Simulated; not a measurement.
Input file for the program: R-wB97X-V/def2-TZVPPD on C3H8 (a complex), monomers drawn apart or pushed together. Files ending in .json are basis or fitting sets from the Basis Set Exchange.

Input:
```yaml
crystal:
  periodic: [false, false, false]
  atoms:
    - {symbol: C, position_ang: [0.01115426, -0.01386974, -0.44916871]}
    - {symbol: H, position_ang: [0.57465502, 0.14076704, 0.46940554]}
    - {symbol: H, position_ang: [0.58796746, 0.34760544, -1.29957537]}
    - {symbol: H, position_ang: [-0.19266256, -1.07662218, -0.57515471]}
    - {symbol: H, position_ang: [-0.93059133, 0.53087423, -0.39220906]}
    - {symbol: C, position_ang: [-0.53245998, 0.03398638, 5.65283257]}
    - {symbol: C, position_ang: [0.49325187, 0.01929034, 6.49086692]}
    - {symbol: H, position_ang: [-0.92282691, -0.87553727, 5.21286766]}
    - {symbol: H, position_ang: [-1.02322545, 0.95686198, 5.36851872]}
    - {symbol: H, position_ang: [0.88416102, 0.92967599, 6.92910764]}
    - {symbol: H, position_ang: [0.98459167, -0.90387883, 6.77368409]}
basis:
  gaussian:
    orbitals: def2-TZVPPD.json
hamiltonian:
  xc: {name: wB97X-V}
scf: {lower_state_search: off}
```

### Question
What total energy does the run end on?

### Answer
-119.1067 hartree.
